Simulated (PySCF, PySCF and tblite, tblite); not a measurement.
# Bicyclo[3.1.0]hex-2-ene (C₆H₈): conformers and averaged spectra

Aim: find the conformers of Bicyclo[3.1.0]hex-2-ene (C₆H₈) (`C1=C[C@@H]2C[C@@H]2C1`), weigh them, and average their properties.

Programs: PySCF 2.14.0 with density-fitted response routines of our own, and tblite 0.8.0. All values are computed, except where a source is named. Atoms count from 0 throughout.

## 1. The starting structure

14 atoms, charge 0, multiplicity 1; geometry from: MMFF94s geometry.

Bonds of the start (Å): C0–C1 1.36, C0–C5 1.51, C0–H6 1.07, C1–C2 1.46, C1–H7 1.09, C2–C3 1.49, C2–C4 1.51, C2–H8 1.09, C3–C4 1.50, C3–H10 1.09, C3–H9 1.10, C4–C5 1.51, C4–H11 1.09, C5–H12 1.10, C5–H13 1.10.

## 2. GFN2-xTB relaxation, conformer 1

Job settings and geometry (Å):

```
{"job": {"xc": "GFN2-xTB", "basis": "xTB", "kind": "relax"}, "charge": 0, "multiplicity": 1}
C      1.496800     0.492100     0.032800
C      0.455800     1.334300     0.253100
C     -0.844700     0.741300    -0.034500
C     -1.357200    -0.431000     0.731800
C     -0.541100    -0.666000    -0.499300
C      0.961700    -0.831200    -0.465800
H      2.532700     0.725900     0.182800
H      0.576600     2.346700     0.635300
H     -1.540500     1.335700    -0.620000
H     -0.911900    -0.659600     1.707000
H     -2.420700    -0.657500     0.694000
H     -1.017500    -1.049400    -1.396900
H      1.245400    -1.641200     0.223300
H      1.363900    -1.040700    -1.465800
```

On the command line:

```console
> OMP_NUM_THREADS=1 python ens_run.py task.json out
```

This one command runs the whole study; its stages follow in the order run.

Standard output:

```text
step      E/eV     max force
  0    -459.12979    2.192
  1    -459.19198    1.545
  2    -459.22101    0.379
  3    -459.23852    0.456
  4    -459.25989    0.486
  5    -459.26897    0.279
  6    -459.27694    0.243
  7    -459.28342    0.284
  8    -459.28931    0.224
  9    -459.29404    0.201
 10    -459.29804    0.149
 11    -459.30105    0.169
 12    -459.30351    0.186
 13    -459.30579    0.166
 14    -459.30804    0.130
 15    -459.31001    0.141
 16    -459.31156    0.105
 17    -459.31280    0.104
 18    -459.31381    0.076
 19    -459.31459    0.075
 20    -459.31518    0.060
 21    -459.31564    0.063
 22    -459.31596    0.044
 23    -459.31612    0.031
 24    -459.31612    0.031
 25    -459.31616    0.027
 26    -459.31624    0.019
 27    -459.31629    0.021
 28    -459.31635    0.025
 29    -459.31641    0.026
 30    -459.31648    0.025
 31    -459.31655    0.021
 32    -459.31662    0.030
 33    -459.31669    0.032
 34    -459.31677    0.022
 35    -459.31682    0.017
 36    -459.31685    0.013
 37    -459.31687    0.014
 38    -459.31688    0.009
 39    -459.31689    0.008
 40    -459.31690    0.008
 41    -459.31691    0.006
 42    -459.31691    0.006
 43    -459.31692    0.006
 44    -459.31692    0.005
 45    -459.31692    0.006
 46    -459.31692    0.005
 47    -459.31693    0.004
 48    -459.31693    0.004
 49    -459.31693    0.004
```

Relaxing gained 0.187 eV and moved the atoms by 0.10 Å on average (rms).

## 3. DFT optimisation, start 1: PBE0-D3(BJ)/def2-SVP

Job settings and geometry (Å):

```
{"job": {"kind": "geom", "xc": "PBE0", "basis": "def2-SVP", "d3": "d3bj", "grid": 1, "maxiter": 40}, "charge": 0, "multiplicity": 1}
C      1.430334     0.471052     0.096467
C      0.446968     1.348043     0.247978
C     -0.858746     0.762347    -0.128137
C     -1.278860    -0.414202     0.715064
C     -0.551430    -0.648192    -0.571401
C      0.951212    -0.836514    -0.469870
H      2.468112     0.631322     0.333426
H      0.541945     2.357748     0.607971
H     -1.613011     1.385617    -0.584944
H     -0.752516    -0.586613     1.642228
H     -2.330841    -0.655542     0.752094
H     -1.071917    -1.118549    -1.392174
H      1.218800    -1.674175     0.178950
H      1.399271    -1.022817    -1.449818
```

Standard output:

```text
step      E/eV     max force
  0     -6339.28922   0.6313
  1     -6339.33890   0.1499
  2     -6339.33966   0.0092
```

Wall time 16 s (1 thread of Arm Neoverse V1, shared host); peak memory 0.48 GiB.

The energy fell by 0.050 eV, and the atoms moved 0.03 Å (root mean square).

## 4. Shieldings, conformer 1: wB97X-D/pcSseg-1 in chloroform

Job settings and geometry (Å):

```
{"job": {"xc": "wB97X-D", "basis": "pcSseg-1", "solvent": "chloroform", "kind": "nmr", "pop": true}, "charge": 0, "multiplicity": 1}
C      1.446808     0.468736     0.094446
C      0.450644     1.351909     0.245171
C     -0.863912     0.760658    -0.125260
C     -1.293836    -0.408291     0.725156
C     -0.548888    -0.660242    -0.549318
C      0.960748    -0.837137    -0.480297
H      2.490711     0.648096     0.363315
H      0.563339     2.368965     0.628352
H     -1.625783     1.368520    -0.621910
H     -0.776619    -0.556093     1.678727
H     -2.357111    -0.664114     0.735115
H     -1.094986    -1.124869    -1.373996
H      1.255512    -1.701984     0.140030
H      1.392693    -1.014629    -1.481697
```

Standard output:

```text
coarse grid: 11480 points
cycle   1  E = -233.2332979558  dE =  1.228e+00  |g| = 2.334e-01  |ddm| = 3.299e+00
cycle   2  E = -233.2470639811  dE = -1.377e-02  |g| = 1.346e-01  |ddm| = 3.696e-01
cycle   3  E = -233.2514328445  dE = -4.369e-03  |g| = 3.448e-02  |ddm| = 1.403e-01
cycle   4  E = -233.2517570549  dE = -3.242e-04  |g| = 6.815e-03  |ddm| = 4.517e-02
cycle   5  E = -233.2517687751  dE = -1.172e-05  |g| = 2.477e-03  |ddm| = 9.227e-03
cycle   6  E = -233.2517705441  dE = -1.769e-06  |g| = 5.620e-04  |ddm| = 3.178e-03
final grid: 110224 points
cycle   7  E = -233.2916226886  dE = -1.776e-04  |g| = 3.423e-03  |ddm| = 5.180e-02
cycle   8  E = -233.2916257279  dE = -3.039e-06  |g| = 1.856e-03  |ddm| = 8.677e-03
cycle   9  E = -233.2916264431  dE = -7.152e-07  |g| = 6.577e-04  |ddm| = 1.965e-03
cycle  10  E = -233.2916265653  dE = -1.223e-07  |g| = 1.642e-04  |ddm| = 1.005e-03
cycle  11  E = -233.2916265720  dE = -6.676e-09  |g| = 5.369e-05  |ddm| = 2.045e-04
cycle  12  E = -233.2916265729  dE = -9.254e-10  |g| = 9.588e-06  |ddm| = 1.104e-04
converged SCF energy = -233.2916265729

GIAO shielding tensors (ppm)
atom      isotropic    diamagn.    paramagn.     s11        s22        s33       span
  0 C       46.394     255.181    -208.787    -69.667     60.782    148.067    217.734
  1 C       38.533     252.598    -214.065    -73.175     47.134    141.640    214.815
  2 C      159.439     252.096     -92.658    116.104    150.412    211.800     95.696
  3 C      166.253     251.731     -85.477    134.544    156.951    207.265     72.721
  4 C      168.278     251.117     -82.839    130.750    159.813    214.271     83.521
  5 C      146.400     245.106     -98.706    129.751    148.270    161.179     31.428
  6 H       25.759      30.093      -4.334     23.639     25.017     28.621      4.983
  7 H       25.130      30.243      -5.112     23.590     25.330     26.471      2.881
  8 H       29.583      30.920      -1.337     23.582     26.244     38.923     15.341
  9 H       31.664      30.447       1.218     25.808     29.649     39.537     13.729
 10 H       30.522      30.153       0.369     25.158     26.482     39.925     14.767
 11 H       29.874      30.911      -1.037     23.281     26.869     39.472     16.192
 12 H       29.049      28.723       0.326     24.604     27.109     35.433     10.828
 13 H       28.795      28.811      -0.016     24.161     26.265     35.960     11.798
```

Wall time 15 s (1 thread of Arm Neoverse V1, shared host); peak memory 0.82 GiB.

In short: HOMO -8.47 eV, LUMO 2.25 eV; dipole 0.40 D.

## 5. Single-point energy, conformer 1: PBE0/def2-TZVP in chloroform

The job, as its differences from that of step 4:

```diff
@@ -1,2 +1,2 @@
-{"job": {"xc": "wB97X-D", "basis": "pcSseg-1", "solvent": "chloroform", "kind": "nmr", "pop": true}, "charge": 0, "multiplicity": 1}
+{"job": {"xc": "PBE0", "basis": "def2-TZVP", "solvent": "chloroform", "kind": "sp"}, "charge": 0, "multiplicity": 1}
 C      1.446808     0.468736     0.094446
```

Standard output:

```text
coarse grid: 11480 points
cycle   1  E = -233.1771380693  dE =  9.115e-01  |g| = 3.739e-01  |ddm| = 2.789e+00
cycle   2  E = -233.1655188370  dE =  1.162e-02  |g| = 4.418e-01  |ddm| = 7.256e-01
cycle   3  E = -233.2158321238  dE = -5.031e-02  |g| = 3.762e-02  |ddm| = 4.438e-01
cycle   4  E = -233.2160553927  dE = -2.233e-04  |g| = 1.950e-02  |ddm| = 4.479e-02
cycle   5  E = -233.2161342643  dE = -7.887e-05  |g| = 6.660e-03  |ddm| = 1.690e-02
cycle   6  E = -233.2161443798  dE = -1.012e-05  |g| = 1.835e-03  |ddm| = 5.373e-03
cycle   7  E = -233.2161451621  dE = -7.822e-07  |g| = 4.037e-04  |ddm| = 1.401e-03
final grid: 110224 points
cycle   8  E = -233.2011613779  dE = -6.280e-05  |g| = 7.336e-03  |ddm| = 9.021e-02
cycle   9  E = -233.2011549876  dE =  6.390e-06  |g| = 8.906e-03  |ddm| = 1.580e-02
cycle  10  E = -233.2011750787  dE = -2.009e-05  |g| = 6.978e-04  |ddm| = 7.371e-03
cycle  11  E = -233.2011751613  dE = -8.258e-08  |g| = 3.536e-04  |ddm| = 7.949e-04
cycle  12  E = -233.2011751907  dE = -2.937e-08  |g| = 9.042e-05  |ddm| = 3.007e-04
cycle  13  E = -233.2011751925  dE = -1.788e-09  |g| = 2.861e-05  |ddm| = 8.884e-05
cycle  14  E = -233.2011751927  dE = -1.921e-10  |g| = 3.501e-06  |ddm| = 2.435e-05
converged SCF energy = -233.2011751927
```

It took 13 s on 1 thread of Arm Neoverse V1, shared host; peak memory 0.91 GiB.

In short: HOMO -6.57 eV, LUMO 0.41 eV; dipole 0.41 D.

## 6. Couplings, conformer 1: B3LYP/pcJ-1

The job, as its differences from that of step 5:

```diff
@@ -1,2 +1,2 @@
-{"job": {"xc": "PBE0", "basis": "def2-TZVP", "solvent": "chloroform", "kind": "sp"}, "charge": 0, "multiplicity": 1}
+{"job": {"xc": "B3LYP", "basis": "pcJ-1", "kind": "j"}, "charge": 0, "multiplicity": 1}
 C      1.446808     0.468736     0.094446
```

Standard output:

```text
coarse grid: 11480 points
cycle   1  E = -233.3139214538  dE =  8.319e-01  |g| = 4.188e-01  |ddm| = 3.094e+00
cycle   2  E = -233.2901605303  dE =  2.376e-02  |g| = 5.250e-01  |ddm| = 8.756e-01
cycle   3  E = -233.3612899369  dE = -7.113e-02  |g| = 4.668e-02  |ddm| = 5.395e-01
cycle   4  E = -233.3615549275  dE = -2.650e-04  |g| = 2.770e-02  |ddm| = 6.340e-02
cycle   5  E = -233.3617045907  dE = -1.497e-04  |g| = 1.173e-02  |ddm| = 2.907e-02
cycle   6  E = -233.3617364838  dE = -3.189e-05  |g| = 3.299e-03  |ddm| = 1.125e-02
cycle   7  E = -233.3617390958  dE = -2.612e-06  |g| = 4.673e-04  |ddm| = 2.826e-03
final grid: 110224 points
cycle   8  E = -233.4130864198  dE = -1.092e-04  |g| = 5.841e-03  |ddm| = 2.275e-02
cycle   9  E = -233.4130809623  dE =  5.458e-06  |g| = 7.354e-03  |ddm| = 1.211e-02
cycle  10  E = -233.4130946855  dE = -1.372e-05  |g| = 6.321e-04  |ddm| = 7.186e-03
cycle  11  E = -233.4130946629  dE =  2.253e-08  |g| = 6.780e-04  |ddm| = 1.019e-03
cycle  12  E = -233.4130947767  dE = -1.137e-07  |g| = 9.506e-05  |ddm| = 5.659e-04
cycle  13  E = -233.4130947787  dE = -2.035e-09  |g| = 2.319e-05  |ddm| = 9.209e-05
cycle  14  E = -233.4130947788  dE = -1.206e-10  |g| = 5.206e-06  |ddm| = 2.305e-05
converged SCF energy = -233.4130947788

Indirect spin-spin couplings (Hz)
  i      j    bonds     total        FC       PSO       DSO        SD
  0 C    1 C    1     74.059    83.755    -9.903     0.207         -
  0 C    2 C    2      3.513     3.685    -0.177     0.006         -
  0 C    3 C    3      2.522     2.531     0.012    -0.021         -
  0 C    4 C    2      0.962     1.205    -0.275     0.032         -
  0 C    5 C    1     41.755    42.932    -1.402     0.225         -
  0 C    6 H    1    171.994   170.934     0.251     0.808         -
  0 C    7 H    2      4.652     6.289    -1.158    -0.479         -
  0 C    8 H    3      6.291     6.425     0.358    -0.491         -
  0 C    9 H    4     -0.361    -0.326    -0.152     0.117         -
  0 C   10 H    4     -0.201    -0.123     0.364    -0.442         -
  0 C   11 H    3      6.054     6.182     0.323    -0.450         -
  0 C   12 H    2     -5.159    -5.147     0.106    -0.119         -
  0 C   13 H    2     -7.891    -7.809     0.026    -0.108         -
  1 C    2 C    1     53.179    54.750    -1.828     0.258         -
  1 C    3 C    2     -2.868    -2.615    -0.252    -0.001         -
  1 C    4 C    2      2.969     3.136    -0.189     0.022         -
  1 C    5 C    2      4.027     4.299    -0.267    -0.004         -
  1 C    6 H    2      4.121     5.762    -1.170    -0.471         -
  1 C    7 H    1    172.335   171.302     0.204     0.829         -
  1 C    8 H    2      1.954     2.149     0.036    -0.231         -
  1 C    9 H    3      4.849     4.847    -0.126     0.129         -
  1 C   10 H    3      3.282     3.345     0.381    -0.443         -
  1 C   11 H    3      2.461     2.615     0.309    -0.463         -
  1 C   12 H    3      6.862     7.060     0.215    -0.413         -
  1 C   13 H    3      6.310     6.531     0.130    -0.350         -
  2 C    3 C    1     15.496    16.229    -0.951     0.218         -
  2 C    4 C    1     10.753    11.582    -1.074     0.245         -
  2 C    5 C    2      2.984     3.198    -0.228     0.014         -
  2 C    6 H    3     11.545    11.588     0.459    -0.503         -
  2 C    7 H    2     10.134    10.327     0.044    -0.237         -
  2 C    8 H    1    176.368   174.835     0.500     1.034         -
  2 C    9 H    2     -2.091    -2.224     0.352    -0.219         -
  2 C   10 H    2     -1.713    -1.812     0.338    -0.239         -
  2 C   11 H    2     -0.834    -0.864     0.281    -0.251         -
  2 C   12 H    3      2.766     2.845     0.316    -0.396         -
  2 C   13 H    3     -2.068    -2.023     0.247    -0.292         -
  3 C    4 C    1     16.861    17.888    -1.245     0.218         -
  3 C    5 C    2     -1.520    -1.387    -0.122    -0.010         -
  3 C    6 H    4     -2.354    -2.351     0.359    -0.362         -
  3 C    7 H    3      0.898     0.926     0.298    -0.326         -
  3 C    8 H    2     -1.050    -1.129     0.385    -0.306         -
  3 C    9 H    1    172.303   170.899     0.513     0.890         -
  3 C   10 H    1    164.823   163.278     0.725     0.819         -
  3 C   11 H    2     -0.612    -0.616     0.296    -0.292         -
  3 C   12 H    3      3.341     3.362     0.006    -0.028         -
  3 C   13 H    3      5.279     5.323     0.432    -0.476         -
  4 C    5 C    1     43.941    44.373    -0.686     0.254         -
  4 C    6 H    3      7.765     7.783     0.448    -0.466         -
  4 C    7 H    3      5.552     5.577     0.478    -0.503         -
  4 C    8 H    2     -0.542    -0.595     0.337    -0.284         -
  4 C    9 H    2     -2.157    -2.269     0.352    -0.240         -
  4 C   10 H    2     -1.388    -1.443     0.290    -0.234         -
  4 C   11 H    1    174.621   173.056     0.522     1.043         -
  4 C   12 H    2     -2.172    -2.169     0.056    -0.059         -
  4 C   13 H    2     -4.284    -4.246     0.005    -0.043         -
  5 C    6 H    2      8.574     8.714     0.164    -0.303         -
  5 C    7 H    3     10.637    10.699     0.458    -0.520         -
  5 C    8 H    3      1.448     1.504     0.385    -0.441         -
  5 C    9 H    3      4.876     4.886    -0.081     0.071         -
  5 C   10 H    3      3.406     3.448     0.389    -0.431         -
  5 C   11 H    2      3.782     3.842     0.152    -0.212         -
  5 C   12 H    1    136.192   134.461     0.861     0.870         -
  5 C   13 H    1    134.667   132.928     0.881     0.858         -
  6 H    7 H    3      6.559     6.934     0.523    -0.898         -
  6 H    9 H    5      0.518     0.593     0.575    -0.650         -
  6 H   10 H    5      0.490     0.587     1.604    -1.702         -
  6 H   11 H    4      1.035     1.122     1.882    -1.968         -
  6 H   12 H    3      2.999     3.058     0.680    -0.740         -
  6 H   13 H    3      2.911     3.016     0.891    -0.996         -
  7 H    8 H    3      2.513     2.602     0.676    -0.764         -
  7 H   11 H    4      0.312     0.417     1.899    -2.004         -
  7 H   12 H    4     -3.059    -2.926     1.750    -1.883         -
  7 H   13 H    4     -3.248    -3.104     1.661    -1.805         -
  8 H    9 H    3      3.310     3.363     2.497    -2.550         -
  8 H   10 H    3      8.264     8.317     0.265    -0.318         -
  8 H   11 H    3      6.801     6.881     0.417    -0.497         -
  8 H   12 H    4      3.809     3.900     2.014    -2.104         -
  8 H   13 H    4      1.494     1.612     1.224    -1.342         -
  9 H   10 H    2     -4.394    -4.540     2.961    -2.815         -
  9 H   11 H    3      4.711     4.767     2.564    -2.620         -
  9 H   12 H    4     -0.728    -0.712    -0.850     0.834         -
  9 H   13 H    4     -0.978    -0.898     1.627    -1.708         -
 10 H   11 H    3      9.111     9.173     0.134    -0.196         -
 10 H   12 H    4     -0.823    -0.723     1.128    -1.227         -
 10 H   13 H    4     -0.737    -0.669     1.663    -1.731         -
 11 H   12 H    3      0.890     1.016     1.336    -1.462         -
 11 H   13 H    3      8.458     8.536    -0.061    -0.018         -
 12 H   13 H    2    -20.591   -20.736     2.153    -2.007         -
```

Wall time 30 s (1 thread of Arm Neoverse V1, shared host); peak memory 0.99 GiB.

In short: HOMO -6.38 eV, LUMO 0.24 eV; dipole 0.30 D.

## 7. Averages: properties at wB97X-D/pcSseg-1 in chloroform

Job settings and geometry (Å):

```
{"job": {"study": "conf", "smiles": "C1=C[C@@H]2C[C@@H]2C1", "search": {"seed": 7530, "n_embed": 90, "ff_keep": 14, "window": 3.0, "nmax": 8, "temps": [220, 260, 298.15, 340, 380], "t_ref": 298.15, "order": 0.001, "geom": true}, "level": {"nmr": {"xc": "wB97X-D", "basis": "pcSseg-1", "solvent": "chloroform"}, "sp": {"xc": "PBE0", "basis": "def2-TZVP", "solvent": "chloroform"}, "j": {"xc": "B3LYP", "basis": "pcJ-1", "top": 4}}, "kind": "conf"}, "charge": 0, "multiplicity": 1}
C      1.446808     0.468736     0.094446
C      0.450644     1.351909     0.245171
C     -0.863912     0.760658    -0.125260
C     -1.293836    -0.408291     0.725156
C     -0.548888    -0.660242    -0.549318
C      0.960748    -0.837137    -0.480297
H      2.490711     0.648096     0.363315
H      0.563339     2.368965     0.628352
H     -1.625783     1.368520    -0.621910
H     -0.776619    -0.556093     1.678727
H     -2.357111    -0.664114     0.735115
H     -1.094986    -1.124869    -1.373996
H      1.255512    -1.701984     0.140030
H      1.392693    -1.014629    -1.481697
```

Standard output:

```text
conformer  sym    E(xTB)   E(DFT)   G(298.15 K)  weight  dipole/D
    1     C1      0.000    0.000    0.000   1.0000    0.407

mean shielding (ppm) by class
class atoms           220 K      260 K   298.15 K      340 K      380 K
  0 C  0             46.394     46.394     46.394     46.394     46.394
  1 C  1             38.533     38.533     38.533     38.533     38.533
  2 C  2            159.439    159.439    159.439    159.439    159.439
  3 C  3            166.253    166.253    166.253    166.253    166.253
  4 C  4            168.278    168.278    168.278    168.278    168.278
  5 C  5              146.4      146.4      146.4      146.4      146.4
  6 H  6             25.759     25.759     25.759     25.759     25.759
  7 H  7              25.13      25.13      25.13      25.13      25.13
  8 H  8             29.583     29.583     29.583     29.583     29.583
  9 H  9             31.665     31.665     31.665     31.665     31.665
 10 H  10            30.522     30.522     30.522     30.522     30.522
 11 H  11            29.874     29.874     29.874     29.874     29.874
 12 H  12            29.049     29.049     29.049     29.049     29.049
 13 H  13            28.795     28.795     28.795     28.795     28.795
```

The search (ETKDG and KDG, MMFF94s, GFN2-xTB) embedded 90 structures, kept 1 distinct ones after the force field and 1 after xTB; 1 was carried on (window 3.0 kcal/mol at the search's own energies). Energies: PBE0/def2-TZVP in chloroform with D3(BJ).

Conformer by conformer (298 K):

| no. | group | mirror pair | ΔE xTB | ΔE DFT | ΔG | weight (%) | μ (D) | A, B, C (GHz) |
| --- | --- | --- | --- | --- | --- | --- | --- | --- |
| 1 | C1 | no | 0.00 | 0.00 | 0.00 | 100.0 | 0.41 | 6.35, 4.53, 3.22 |

Energies in kcal/mol. ΔG holds xTB vibrations and rotation, symmetry numbers and mirror pairs.

Shifts against references run at the same level ($^{1}$H TMS 31.36, $^{13}$C TMS 185.3 ppm of shielding), by class of atoms, at 298 K:

| atoms | environment | average |
| --- | --- | --- |
| C1 | alkene CH | 146.7 |
| C0 | alkene CH | 138.9 |
| C5 | allylic sp3 CH2 | 38.9 |
| C2 | three-membered-ring carbon | 25.8 |
| C3 | three-membered-ring carbon | 19.0 |
| C4 | three-membered-ring carbon | 17.0 |
| H7 | hydrogen on an alkene CH | 6.23 |
| H6 | hydrogen on an alkene CH | 5.60 |
| H13 | hydrogen on an allylic sp3 CH2 | 2.57 |
| H12 | hydrogen on an allylic sp3 CH2 | 2.31 |
| H8 | hydrogen on a three-membered-ring carbon | 1.78 |
| H11 | hydrogen on a three-membered-ring carbon | 1.49 |
| H10 | hydrogen on a three-membered-ring carbon | 0.84 |
| H9 | hydrogen on a three-membered-ring carbon | -0.30 |

Couplings (Hz, B3LYP/pcJ-1; one pair named for each class, the eight largest averages at most for each number of bonds), from conformers that hold 100 % of the weight:

| pair | bonds | average |
| --- | --- | --- |
| C2–H8 | 1 | 176.4 |
| C4–H11 | 1 | 174.6 |
| C1–H7 | 1 | 172.3 |
| C3–H9 | 1 | 172.3 |
| C0–H6 | 1 | 172.0 |
| C3–H10 | 1 | 164.8 |
| C5–H12 | 1 | 136.2 |
| C5–H13 | 1 | 134.7 |
| H12–H13 | 2 | -20.6 |
| C2–H7 | 2 | 10.1 |
| C5–H6 | 2 | 8.6 |
| C0–H13 | 2 | -7.9 |
| C0–H12 | 2 | -5.2 |
| C0–H7 | 2 | 4.7 |
| H9–H10 | 2 | -4.4 |
| C4–H13 | 2 | -4.3 |
| C2–H6 | 3 | 11.5 |
| C5–H7 | 3 | 10.6 |
| H10–H11 | 3 | 9.1 |
| H11–H13 | 3 | 8.5 |
| H8–H10 | 3 | 8.3 |
| C4–H6 | 3 | 7.8 |
| C1–H12 | 3 | 6.9 |
| H8–H11 | 3 | 6.8 |
| H8–H12 | 4 | 3.8 |
| H7–H13 | 4 | -3.2 |
| H7–H12 | 4 | -3.1 |
| C3–H6 | 4 | -2.4 |
| H8–H13 | 4 | 1.5 |
| H6–H11 | 4 | 1.0 |
| H9–H13 | 4 | -1.0 |
| H10–H12 | 4 | -0.8 |

Effective distances for nuclear Overhauser effects, ⟨r⁻⁶⟩^(−1/6) as a mean over all pairs of two classes, so longer than the nearest pair where a class holds remote atoms (Å): H12···H13 1.77; H9···H10 1.84; H11···H13 2.49; H10···H11 2.50; H8···H10 2.55; H6···H7 2.60; H6···H12 2.66; H8···H11 2.66.

## 8. Results

```
                                                 quantity                                                 value
                                               conformers  1; the first in weight is no. 1 (C1), 100 % at 298 K
                                  root-mean-square dipole                                                0.41 D
averaged $^{13}$C shifts (wB97X-D/pcSseg-1 in chloroform)              146.7, 138.9, 38.9, 25.8, 19.0, 17.0 ppm
 averaged $^{1}$H shifts (wB97X-D/pcSseg-1 in chloroform)   6.23, 5.60, 2.57, 2.31, 1.78, 1.49, 0.84, -0.30 ppm
```

The search found one conformer in the window, so the averages are its own values.
